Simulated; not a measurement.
We consider rock-salt YN, described by PBE-D4 (PAW).

Numerical settings: plane-wave cutoff 500 eV, 14×14×14 k mesh, Fermi–Dirac smearing 0.05 eV, scalar-relativistic PAW data made under PBE.

Cell (relaxed at this level):

```yaml
crystal:
  lattice:
    - [0.00000, 2.43443, 2.43443]
    - [2.43443, 0.00000, 2.43443]
    - [2.43443, 2.43443, 0.00000]
  atoms:
    - { symbol: Y, position: [0.00000, 0.00000, 0.00000] }
    - { symbol: N, position: [0.50000, 0.50000, 0.50000] }
```

Question: Give the computed band gap.

Answer: 
- band gap: 0.17 eV (on the SCF k mesh)

Spin–orbit coupling is not included.

Computed values are for the static lattice.
